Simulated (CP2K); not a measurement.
# C2H6Si (vinylsilane): PBE/TZV2P-MOLOPT-PBE-GTH (core potential), part 2 of 2

CP2K 2026.2. Earlier steps stand in the parts before.

## (3) The distorted shape, same level

The input, run.inp:

```
&GLOBAL
   PROJECT run
   RUN_TYPE ENERGY
   PRINT_LEVEL MEDIUM
&END GLOBAL

&FORCE_EVAL
   METHOD Quickstep
   &DFT
      BASIS_SET_FILE_NAME BASIS_MOLOPT_UZH
      POTENTIAL_FILE_NAME POTENTIAL_UZH
      CHARGE 0
      MULTIPLICITY 1
      # Quickstep
      &QS
         METHOD GPW
         EPS_DEFAULT 1.0E-10
      &END QS
      &MGRID
         CUTOFF 400
         REL_CUTOFF 50
         NGRIDS 4
      &END MGRID
      # cluster boundary conditions
      &POISSON
         PERIODIC NONE
         POISSON_SOLVER MULTIPOLE
      &END POISSON
      # self-consistent field
      &SCF
         SCF_GUESS ATOMIC
         EPS_SCF 1.0E-06
         MAX_SCF 50
         &OT ON
            MINIMIZER DIIS
            PRECONDITIONER FULL_ALL
         &END OT
         &OUTER_SCF
            EPS_SCF 1.0E-06
            MAX_SCF 8
         &END OUTER_SCF
      &END SCF
      &XC
         &XC_FUNCTIONAL PBE
         &END XC_FUNCTIONAL
      &END XC
      &PRINT
         &MOMENTS
            PERIODIC F
            REFERENCE COM
            MAX_MOMENT 1
         &END MOMENTS
         &MO_CUBES
            NLUMO 1
            NHOMO -1
            WRITE_CUBE F
         &END MO_CUBES
         &HIRSHFELD OFF
         &END HIRSHFELD
      &END PRINT
   &END DFT
   &SUBSYS
      # box in angstrom
      &CELL
         ABC [angstrom] 10.1 11.1 10.7
         PERIODIC NONE
      &END CELL
      &COORD
         C      3.856750     6.643152     4.155300
         C      4.499150     6.485452     5.309200
         Si     5.131050     4.840952     5.903700
         H      3.664750     5.805952     3.489700
         H      3.493750     7.611552     3.822100
         H      4.659850     7.364952     5.931200
         H      6.606250     4.879052     6.097400
         H      4.692695     3.488448     4.594095
         H      4.517250     4.478652     7.210300
      &END COORD
      &KIND C
         BASIS_SET TZV2P-MOLOPT-PBE-GTH-q4
         POTENTIAL GTH-PBE-q4
      &END KIND
      &KIND Si
         BASIS_SET TZV2P-MOLOPT-PBE-GTH-q4
         POTENTIAL GTH-PBE-q4
      &END KIND
      &KIND H
         BASIS_SET TZV2P-MOLOPT-PBE-GTH-q1
         POTENTIAL GTH-PBE-q1
      &END KIND
   &END SUBSYS
&END FORCE_EVAL
```

Launch:

```
$ OMP_NUM_THREADS=1 cp2k.psmp -i run.inp -o run.out
```

The program printed:

```text
CP2K| version string:                                       CP2K version 2026.2
 CP2K| Input file name                                                   run.inp

 GLOBAL| Basis set file name                                    BASIS_MOLOPT_UZH
 GLOBAL| Potential file name                                       POTENTIAL_UZH
 GLOBAL| Coordinate file name                                      __STD_INPUT__
 GLOBAL| Method name                                                        CP2K
 GLOBAL| Project name                                                        run
 GLOBAL| Run type                                                         ENERGY
 GLOBAL| FFT library                                                       FFTW3
 GLOBAL| Diagonalization library                                       ScaLAPACK
 GLOBAL| Global print level                                               MEDIUM
 GLOBAL| Total number of message passing processes                             1
 GLOBAL| Number of threads for this process                                    1
 GLOBAL| CPU model name                                 Intel(R) Xeon(R) 6975P-C

 CELL| Volume [angstrom^3]:                                          1199.577000
 CELL| Vector a [angstrom]:      10.100     0.000     0.000   |a| =    10.100000
 CELL| Vector b [angstrom]:       0.000    11.100     0.000   |b| =    11.100000
 CELL| Vector c [angstrom]:       0.000     0.000    10.700   |c| =    10.700000
 CELL| Angle (b,c), alpha [degree]:                                    90.000000
 CELL| Angle (a,c), beta  [degree]:                                    90.000000
 CELL| Angle (a,b), gamma [degree]:                                    90.000000
 CELL| Numerically orthorhombic:                                             YES
 CELL| Periodicity                                                          NONE

 GENERATE|  Preliminary Number of Bonds generated:                             0
 GENERATE|  Achieved consistency in connectivity generation.

 PW_GRID| Information for grid number                                          1
 PW_GRID| Cutoff [a.u.]                                                     25.8
 PW_GRID| spherical cutoff:                                                   NO
 PW_GRID|   Bounds   1              0      49                Points:          50
 PW_GRID|   Bounds   2              0      49                Points:          50
 PW_GRID|   Bounds   3              0      49                Points:          50
 PW_GRID| Volume element (a.u.^3)  0.6476E-01     Volume (a.u.^3)      8095.1470
 PW_GRID| Grid span                                                    HALFSPACE

 DFT| Spin restricted Kohn-Sham (RKS) calculation                            RKS
 DFT| Multiplicity                                                             1
 DFT| Number of spin states                                                    1
 DFT| Charge                                                                   0
 DFT| Self-interaction correction (SIC)                                       NO
 DFT| Cutoffs: density                                              1.000000E-10
 DFT|          gradient                                             1.000000E-10
 DFT|          tau                                                  1.000000E-10
 DFT|          cutoff_smoothing_range                               0.000000E+00
 DFT| XC density smoothing                                                  NONE
 DFT| XC derivatives                                                          PW

 FUNCTIONAL| PBE:

 QS| Method:                                                                 GPW
 QS| Density plane wave grid type                        NON-SPHERICAL FULLSPACE
 QS| Number of grid levels:                                                    4
 QS| Density cutoff [a.u.]:                                                200.0
 QS| Multi grid cutoff [a.u.]: 1) grid level                               200.0
 QS|                           2) grid level                                66.7
 QS|                           3) grid level                                22.2
 QS|                           4) grid level                                 7.4
 QS| Grid level progression factor:                                          3.0
 QS| Relative density cutoff [a.u.]:                                        25.0
 QS| Interaction thresholds: eps_pgf_orb:                                1.0E-05
 QS|                         eps_filter_matrix:                          0.0E+00
 QS|                         eps_core_charge:                            1.0E-12
 QS|                         eps_rho_gspace:                             1.0E-10
 QS|                         eps_rho_rspace:                             1.0E-10
 QS|                         eps_gvg_rspace:                             1.0E-05
 QS|                         eps_ppl:                                    1.0E-02
 QS|                         eps_ppnl:                                   1.0E-07

 ATOMIC KIND INFORMATION

  1. Atomic kind: C                                     Number of atoms:       2

     Orbital Basis Set                                   TZV2P-MOLOPT-PBE-GTH-q4

       Number of orbital shell sets:                                           1
       Number of orbital shells:                                               9
       Number of primitive Cartesian functions:                                5
[... 141 lines left out ...]
  Step     Update method      Time    Convergence         Total energy    Change
[... 1 line left out ...]
  Decoupling Energy:                                               0.0167077115
[... 1 line left out ...]
  Decoupling Energy:                                               0.0003688370
[... 1 line left out ...]
  Decoupling Energy:                                               0.0021636861
[... 1 line left out ...]
  Decoupling Energy:                                               0.0002930895
[... 1 line left out ...]
  Decoupling Energy:                                               0.0001480915
[... 1 line left out ...]
  Decoupling Energy:                                               0.0002012169
[... 1 line left out ...]
  Decoupling Energy:                                               0.0001718279
[... 1 line left out ...]
  Decoupling Energy:                                               0.0000243539
[... 1 line left out ...]
  Decoupling Energy:                                               0.0010597595
[... 1 line left out ...]
  Decoupling Energy:                                               0.0000820426
[... 1 line left out ...]
  Decoupling Energy:                                               0.0000890598
[... 1 line left out ...]
  Decoupling Energy:                                               0.0000365283
[... 1 line left out ...]
  Decoupling Energy:                                               0.0000385862
[... 1 line left out ...]
  Decoupling Energy:                                               0.0000521179
[... 1 line left out ...]
  Decoupling Energy:                                               0.0000435602
[... 1 line left out ...]
  Decoupling Energy:                                               0.0000463814
[... 1 line left out ...]
  Decoupling Energy:                                               0.0000468331
[... 1 line left out ...]
  Decoupling Energy:                                               0.0000464420
[... 1 line left out ...]
  Decoupling Energy:                                               0.0000484555
[... 1 line left out ...]
  Decoupling Energy:                                               0.0000491431
[... 1 line left out ...]
  Decoupling Energy:                                               0.0000483614
[... 1 line left out ...]
  Decoupling Energy:                                               0.0000493978
[... 1 line left out ...]
  Decoupling Energy:                                               0.0000493972
[... 1 line left out ...]
  Decoupling Energy:                                               0.0000493550
[... 1 line left out ...]
  Decoupling Energy:                                               0.0000493569
[... 1 line left out ...]
  Decoupling Energy:                                               0.0000493819
    26 OT DIIS     0.15E+00    1.6     0.00004677       -18.7843558560 -1.61E-07
  Decoupling Energy:                                               0.0000494649
    27 OT DIIS     0.15E+00    1.6     0.00003311       -18.7843559178 -6.17E-08
  Decoupling Energy:                                               0.0000494335
    28 OT DIIS     0.15E+00    1.6     0.00001800       -18.7843559768 -5.91E-08
  Decoupling Energy:                                               0.0000493937
    29 OT DIIS     0.15E+00    1.6     0.00001281       -18.7843559918 -1.50E-08
  Decoupling Energy:                                               0.0000494129
    30 OT DIIS     0.15E+00    1.7     0.00000951       -18.7843560043 -1.25E-08
  Decoupling Energy:                                               0.0000494151
    31 OT DIIS     0.15E+00    1.6     0.00000864       -18.7843560103 -6.06E-09
  Decoupling Energy:                                               0.0000494045
    32 OT DIIS     0.15E+00    1.6     0.00000634       -18.7843560141 -3.81E-09
  Decoupling Energy:                                               0.0000494013
    33 OT DIIS     0.15E+00    1.6     0.00000405       -18.7843560165 -2.38E-09
  Decoupling Energy:                                               0.0000494000
    34 OT DIIS     0.15E+00    1.6     0.00000301       -18.7843560179 -1.37E-09
  Decoupling Energy:                                               0.0000494050
    35 OT DIIS     0.15E+00    1.6     0.00000281       -18.7843560185 -5.81E-10
  Decoupling Energy:                                               0.0000494009
    36 OT DIIS     0.15E+00    1.6     0.00000225       -18.7843560190 -4.98E-10
  Decoupling Energy:                                               0.0000493985
    37 OT DIIS     0.15E+00    1.6     0.00000159       -18.7843560193 -3.22E-10
  Decoupling Energy:                                               0.0000494006
    38 OT DIIS     0.15E+00    1.6     0.00000118       -18.7843560195 -1.81E-10
  Decoupling Energy:                                               0.0000494001
    39 OT DIIS     0.15E+00    1.7     0.00000095       -18.7843560195 -9.07E-11

  *** SCF run converged in    39 steps ***

  Electronic density on regular grids:        -18.0000000000       -0.0000000000
  Core density on regular grids:               17.9999999982       -0.0000000018
  Total charge density on r-space grids:       -0.0000000018
  Total charge density g-space grids:          -0.0000000018

  Overlap energy of the core charge distribution:               0.00000202264138
  Self energy of the core charge distribution:                -45.35964950000895
  Core Hamiltonian energy:                                     13.27074186200858
  Hartree energy:                                              19.99955102482021
  Exchange-correlation energy:                                 -6.69500142900945

  Total energy:                                               -18.78435601954824

  outer SCF iter =    1 RMS gradient =   0.95E-06 energy =        -18.7843560195
  outer SCF loop converged in   1 iterations or   39 steps

 !-----------------------------------------------------------------------------!
                     Mulliken Population Analysis

 #  Atom  Element  Kind  Atomic population                           Net charge
       1     C        1          3.993677                              0.006323
       2     C        1          3.975129                              0.024871
       3     Si       2          3.614373                              0.385627
[... 5 lines of this table left out ...]
       9     H        3          1.086245                             -0.086245
 # Total charge                             18.000000                 -0.000000

 !-----------------------------------------------------------------------------!

 ELECTRIC/MAGNETIC MOMENTS
  Reference Point [Bohr]              8.84908593     10.64337728     10.10187639
  Charges
    Electronic=    -18.00000000    Core=    18.00000000    Total=    -0.00000000
  Dipoles are based on the traditional operator.
  Dipole moment [Debye]
    X= -0.1861393E+00 Y=  0.1177762E+01 Z=  0.5900059E-01  Total=      1.1938395

  Eigenvalues of the occupied subspace spin            1
 ---------------------------------------------
      -0.70346889     -0.53644923     -0.46789239     -0.41610632
      -0.36505934     -0.31923317     -0.28838155     -0.26782228
      -0.25674200
 Fermi Energy [eV] :   -6.986305

  Using OT eigensolver for additional unoccupied orbitals spin            1
  Lowest Eigenvalues of the unoccupied subspace spin            1
 -----------------------------------------------------
 OT| Eigensolver reached convergence in 285 iterations
      -0.05757775

 HOMO - LUMO gap [eV] :    5.419535

 ENERGY| Total FORCE_EVAL ( QS ) energy [hartree]            -18.784356019548238

 MEMORY| Estimated peak process memory [MiB]                                 954

 -------------------------------------------------------------------------------
 ----                             MULTIGRID INFO                            ----
 -------------------------------------------------------------------------------
 count for grid        1:          16159          cutoff [a.u.]          200.00
 count for grid        2:          17743          cutoff [a.u.]           66.67
 count for grid        3:          11551          cutoff [a.u.]           22.22
 count for grid        4:           5218          cutoff [a.u.]            7.41
 total gridlevel count  :          50671

 -------------------------------------------------------------------------------
 -                                                                             -
 -                                T I M I N G                                  -
 -                                                                             -
 -------------------------------------------------------------------------------
 SUBROUTINE                       CALLS  ASD         SELF TIME        TOTAL TIME
                                MAXIMUM       AVERAGE  MAXIMUM  AVERAGE  MAXIMUM
 CP2K                                 1  1.0    0.103    0.103   65.896   65.896
 qs_energies                          1  2.0    0.000    0.000   65.414   65.414
 scf_env_do_scf                       1  3.0    0.000    0.000   64.102   64.102
 scf_env_do_scf_inner_loop           39  4.0    0.004    0.004   62.624   62.624
 qs_ks_update_qs_env                 40  5.0    0.001    0.001   54.089   54.089
 rebuild_ks_matrix                   39  6.0    0.000    0.000   54.084   54.084
 qs_ks_build_kohn_sham_matrix        39  7.0    0.007    0.007   54.084   54.084
 qs_vxc_create                       39  8.0    0.001    0.001   40.958   40.958
 xc_vxc_pw_create                    39  9.0    0.459    0.459   40.957   40.957
 fft_wrap_pw1pw2                    669 10.3    0.015    0.015   38.686   38.686
 fft_wrap_pw1pw2_200                432 11.8    4.709    4.709   37.723   37.723
 xc_pw_derive                       234 11.0    0.004    0.004   23.876   23.876
 xc_rho_set_and_dset_create          39 10.0    0.431    0.431   23.184   23.184
 fft3d_s                            670 12.3   17.259   17.259   17.272   17.272
 xc_pw_divergence                    39 10.0    0.002    0.002   17.052   17.052
 -------------------------------------------------------------------------------

 -------------------------------------------------------------------------------
```

Run time: 67 s. Hardware: 1 thread of Intel Xeon 6975P-C (Granite Rapids), shared host; peak memory 0.96 GiB.

## (4) Summary of results

This closing draws on all 2 parts.

At PBE/TZV2P-MOLOPT-PBE-GTH (core potential):

```
                                                          quantity         value
                                         first shape: total energy  -18.81803 Eh
                                        first shape: dipole moment        0.76 D
                                          first shape: HOMO energy      -6.87 eV
                                          first shape: LUMO energy      -1.46 eV
                                        first shape: HOMO–LUMO gap       5.41 eV
                                     distorted shape: total energy  -18.78436 Eh
                                    distorted shape: dipole moment        1.19 D
                                      distorted shape: HOMO energy      -6.99 eV
                                      distorted shape: LUMO energy      -1.57 eV
                                    distorted shape: HOMO–LUMO gap       5.42 eV
energy change with the Si3–H8 bond stretched from 1.487 to 1.933 Å      0.916 eV
```

What this shows: With the Si3–H8 bond stretched from 1.487 to 1.933 Å the energy rises by 0.92 eV (88.4 kJ/mol). The first shape isn't relaxed at this level, so the change isn't measured from a minimum.
